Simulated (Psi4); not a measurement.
**One shape, several levels: C2HN (SMILES [CH]C#N)**

Aim: a comparison of 4 runs (UHF/def2-SVP, UBP86/6-311+G**, UM06-HF/6-311+G**, U-revPBE0/aug-pcseg-1) of C2HN. 

The calculation is run with Psi4 1.11.

**1. The system as given**

The species is C2HN (4 atoms), typed as a triplet with charge 0. SMILES: `[CH]C#N`. The coordinates come from a GFN2-xTB relaxation.

Bond lengths: C1–C2 1.272 Å, C2–N3 1.198 Å, C1–H4 1.050 Å. Angles: C1–C2–N3 179.7°, C2–C1–H4 175.8°.

**2. Energy and forces at UHF/def2-SVP (run 1)**

File c2hn.xyz:

```xyz
4
C2HN
C      0.557530    -0.360710     0.113220
C     -0.512560     0.297740    -0.082980
N     -1.523420     0.914290    -0.264090
H      1.478450    -0.851310     0.233850
```

File job.py:

```python
import psi4

psi4.set_memory(1600000000)
psi4.set_num_threads(1)
psi4.set_output_file('c2hn.out', False)

with open('c2hn.xyz') as f:
    atoms = ''.join(f.readlines()[2:])
geom = psi4.geometry('0 3\n' + atoms + 'symmetry c1\nno_reorient\nno_com')

psi4.set_options({
    'basis': 'def2-SVP',
    'reference': 'uhf',
    'puream': True,
    'e_convergence': 1e-09,
    'd_convergence': 1e-08,
    'scf_type': 'pk',
    'maxiter': 200,
})

e_tot, wfn = psi4.gradient("scf", return_wfn=True)
psi4.oeprop(wfn, "DIPOLE", "QUADRUPOLE", "MAYER_INDICES", title="SCF")
print('gradient / Eh bohr^-1')
print(e_tot.np.round(6))
print(f'energy = {wfn.energy():.10f} Eh')
for k, v in sorted(psi4.core.scalar_variables().items()):
    print(f'{k:45s} {v:18.10f}')
```

Command:

```bash
python job.py
```

c2hn.out:

```text
Psi4 1.11 release

gradient() will perform analytic gradient computation.

   => Loading Basis Set <=

    Name: DEF2-SVP
    Role: ORBITAL
    Keyword: BASIS

         ---------------------------------------------------------
                                   SCF
                              UHF Reference
                        1 Threads,   1525 MiB Core
         ---------------------------------------------------------

  ==> Geometry <==

    Molecular point group: c1
    Full point group: C1

    Geometry (in Angstrom), charge = 0, multiplicity = 3:

[... 89 lines left out ...]
   @UHF iter   3:  -130.55430160718126   -2.90155e-02   1.69161e-03 DIIS/ADIIS
[... 5 lines left out ...]
   @UHF iter   9:  -130.57286973132608   -8.89328e-06   8.54628e-06 DIIS
[... 5 lines left out ...]
   @UHF iter  15:  -130.57287008459747   -4.83169e-13   4.57395e-09 DIIS
[... 8 lines left out ...]
   @S   Observed:                1.000000000E+00
[... 47 lines left out ...]
    Total Energy =                       -130.5728700845974686
[... 94 lines left out ...]
 Dipole Z            :          2.8807121           -2.7086200            0.1720920
[... 26 lines left out ...]
                 1                   2                   3                   4

    1     0.00000000000000     0.69007799504823     0.04712852601306     0.51888066687771
    2     0.69007799504823     0.00000000000000     0.93101242197329    -0.03451627002236
    3     0.04712852601306     0.93101242197329     0.00000000000000     0.00302185159463
    4     0.51888066687771    -0.03451627002236     0.00302185159463     0.00000000000000

  Beta Contribution:
  Irrep: 1 Size: 4 x 4

                 1                   2                   3                   4

    1     0.00000000000000     0.70557956054770     0.07137051090812     0.52844965632998
    2     0.70557956054770     0.00000000000000     1.04593130560774    -0.03391302406882
    3     0.07137051090812     1.04593130560774     0.00000000000000     0.00131042014547
    4     0.52844965632998    -0.03391302406882     0.00131042014547     0.00000000000000

  Atomic Valences:

 #  #
 Irrep: 1
      1:    2.561486915724811
      2:    3.304171989085786
      3:    2.099775036242299
      4:    0.983233300856614
```

The script printed:

```text
gradient / Eh bohr^-1
[[-0.017114  0.012619 -0.004449]
 [ 0.004135 -0.003822  0.001543]
 [ 0.025722 -0.015251  0.004357]
 [-0.012743  0.006454 -0.001451]]
energy = -130.5728700846 Eh
CURRENT ENERGY                                   -130.5728700846
CURRENT REFERENCE ENERGY                         -130.5728700846
DD SOLVATION ENERGY                                 0.0000000000
HF KINETIC ENERGY                                 130.2746789913
HF POTENTIAL ENERGY                              -260.8475490759
HF TOTAL ENERGY                                  -130.5728700846
HF VIRIAL RATIO                                     2.0022889413
NUCLEAR REPULSION ENERGY                           47.9794721744
ONE-ELECTRON ENERGY                              -270.5574191893
PCM POLARIZATION ENERGY                             0.0000000000
PE ENERGY                                           0.0000000000
SCF ITERATION ENERGY                             -130.5728700846
SCF ITERATIONS                                     15.0000000000
SCF TOTAL ENERGY                                 -130.5728700846
TWO-ELECTRON ENERGY                                92.0050769303
```

It took 1.8 s on 1 thread of Intel Xeon 6975P-C (Granite Rapids), shared host; peak memory 0.21 GiB.

**3. Energy and forces at UBP86/6-311+G(d,p) (run 2)**

File calc.in:

```
memory 1.6 GB

molecule system {
  0 3
  C      0.557530    -0.360710     0.113220
  C     -0.512560     0.297740    -0.082980
  N     -1.523420     0.914290    -0.264090
  H      1.478450    -0.851310     0.233850
  symmetry c1
  no_reorient
  no_com
}

set {
  reference uks
  puream true
  e_convergence 1e-09
  d_convergence 1e-08
  scf_type pk
  dft_radial_points 99
  dft_spherical_points 590
  maxiter 200
}

e_tot, wfn = gradient("bp86/6-311+G**", return_wfn=True)
```

Command:

```bash
psi4 -i calc.in -o calc.out -n 1
```

calc.out:

```text
Psi4 1.11 release

gradient() will perform analytic gradient computation.

   => Loading Basis Set <=

    Name: 6-311+G**
    Role: ORBITAL
    Keyword: BASIS

         ---------------------------------------------------------
                                   SCF
                              UKS Reference
                        1 Threads,   1525 MiB Core
         ---------------------------------------------------------

  ==> Geometry <==

    Molecular point group: c1
    Full point group: C1

    Geometry (in Angstrom), charge = 0, multiplicity = 3:

[... 137 lines left out ...]
   @UKS iter   2:  -131.08075327309328    1.50766e-01   1.12555e-02 ADIIS/DIIS
[... 5 lines left out ...]
   @UKS iter   8:  -131.45494078177293   -5.86367e-06   7.05770e-06 DIIS
[... 5 lines left out ...]
   @UKS iter  14:  -131.45494105248730   -3.97904e-13   2.71572e-09 DIIS
[... 13 lines left out ...]
   @S   Observed:                1.000000000E+00
[... 48 lines left out ...]
    DFT Exchange-Correlation Energy =     -18.0300847715788066
[... 28 lines left out ...]
 Dipole Z            :          2.8852510           -2.7086200            0.1766309
[... 81 lines left out ...]
    Blocking Scheme        =         OCTREE
    BS radius alpha        =              1
    Pruning alpha          =              1
    Radial Points          =             99
    Spherical Points       =            590
    Total Points           =         227742
    Total Blocks           =           1710
    Max Points             =            256
    Max Functions          =             72
    Weights Tolerance      =       1.00E-15

  -Total Gradient:
     Atom            X                  Y                   Z
    ------   -----------------  -----------------  -----------------
       1       -0.013670948374     0.009813673055    -0.003377804717
       2       -0.001765236058     0.000374094161     0.000099832036
       3        0.030269254767    -0.018152272363     0.005255375484
       4       -0.014832259632     0.007963795081    -0.001977115729

	total time  =          2 seconds =       0.03 minutes

    Psi4 run time: 0:00:09.61
```

Run time: 11 s. Hardware: 1 thread of Intel Xeon 6975P-C (Granite Rapids), shared host; peak memory 0.68 GiB.

Run 3 isn't shown in full; the table further down has it.

**4. The charge distribution at U-revPBE0/aug-pcseg-1 (sfX2C, Cholesky decomposition) (run 4)**

File c2hn.in:

```
memory 1.6 GB

molecule geom {
  0 3
  C      1.05357901    -0.68164311     0.21395479
  C     -0.96859802     0.56264706    -0.15680947
  N     -2.87884657     1.72775770    -0.49905777
  H      2.79386559    -1.60874275     0.44191245
  units bohr
}

set basis aug-pcseg-1
set reference uks
set scf_type cd
set relativistic x2c

e, wfn = energy('revpbe0', return_wfn=True)
oeprop(wfn, 'QUADRUPOLE', 'ESP_AT_NUCLEI', 'LOWDIN_CHARGES', 'MAYER_INDICES', title='REVPBE0')
```

Command:

```bash
psi4 -n 1 c2hn.in c2hn.out
```

c2hn.out:

```text
Psi4 1.11 release

Relativistic analytic gradients are not implemented yet, re-routing to finite differences.

   => Loading Basis Set <=

    Name: AUG-PCSEG-1
    Role: ORBITAL
    Keyword: BASIS

         ---------------------------------------------------------
                                   SCF
                              UKS Reference
                        1 Threads,   1525 MiB Core
         ---------------------------------------------------------

  ==> Geometry <==

    Molecular point group: c1
    Full point group: C1

    Geometry (in Bohr), charge = 0, multiplicity = 3:

[... 153 lines left out ...]
   @UKS iter   1:  -131.26555815873522   -6.25817e-01   5.81916e-03 ADIIS/DIIS
[... 5 lines left out ...]
   @UKS iter   7:  -131.39691170318221   -6.74085e-05   1.37251e-05 DIIS
[... 13 lines left out ...]
   @S^2 Expected:                2.000000000E+00
[... 48 lines left out ...]
    Nuclear Repulsion Energy =             47.9794721931350807
[... 5 lines left out ...]
    Total Energy =                       -131.3969140323086435
[... 55 lines left out ...]
 Dipole Z            :         -0.1163857            0.2942478            0.1778621
[... 34 lines left out ...]
                 1                   2                   3                   4

    1     0.00000000000000     0.70942201355294     0.11543388824751     0.36422618260797
    2     0.70942201355294     0.00000000000000     0.36378301114806    -0.07283358354178
    3     0.11543388824751     0.36378301114806     0.00000000000000     0.03306716062124
    4     0.36422618260797    -0.07283358354178     0.03306716062124     0.00000000000000

  Beta Contribution:
  Irrep: 1 Size: 4 x 4

                 1                   2                   3                   4

    1     0.00000000000000     0.56607637252681     0.17238060880148     0.42839156724857
    2     0.56607637252681     0.00000000000000     0.97452827987540    -0.08070805874542
    3     0.17238060880148     0.97452827987540     0.00000000000000    -0.02660736032070
    4     0.42839156724857    -0.08070805874542    -0.02660736032070     0.00000000000000

  Atomic Valences:

 #  #
 Irrep: 1
      1:    2.355930632985286
      2:    2.460268034815998
      3:    1.632585588372989
      4:    0.645535907869874

    Psi4 run time: 0:00:04.05
```

It took 5.4 s on 1 thread of Intel Xeon 6975P-C (Granite Rapids), shared host; peak memory 0.4 GiB.

Atomic charges (e):

| atom | Löwdin |
| --- | --- |
| C1 | +0.184 |
| C2 | -0.170 |
| N3 | -0.034 |
| H4 | +0.020 |

**5. The series**

| run | level | task | integrals | integral approximation | energy (Eh) | dipole moment (D) | HOMO energy (eV) | LUMO energy (eV) | wall time |
| --- | --- | --- | --- | --- | --- | --- | --- | --- | --- |
| 1 | UHF/def2-SVP | gradient | pk | none | -130.572870 | 3.13 | -12.02 | 2.01 | 1.8 s |
| 2 | UBP86/6-311+G** | gradient | pk | none | -131.454941 | 3.24 | -6.72 | -4.79 | 11 s |
| 3 | UM06-HF/6-311+G** (density fitting) | energy | disk_df | program's default | -131.406510 | 3.48 | -11.07 | -1.44 | 6.3 s |
| 4 | U-revPBE0/aug-pcseg-1 (sfX2C, Cholesky decomposition) | properties | cd | Cholesky | -131.396914 | 3.24 | -8.06 | -3.33 | 5.4 s |

**6. What came out**

| quantity | value |
| --- | --- |
| run 4: total energy | -131.39691 Eh |
| run 4: dipole moment | 3.24 D |
| run 4: HOMO energy (highest over α and β) | -8.06 eV |
| run 4: LUMO energy (lowest over α and β) | -3.33 eV |
| run 4: ⟨S²⟩ | 2.070 |

What this shows: The dipole moment runs from 3.13 D (UHF/def2-SVP) to 3.48 D (UM06-HF/6-311+G**). Basis or surroundings differ between these two runs. Totals of different functionals can't be ranked against each other. Spin contamination: run 1 ⟨S²⟩ = 2.34. All runs together took 24 s, the longest 11 s.
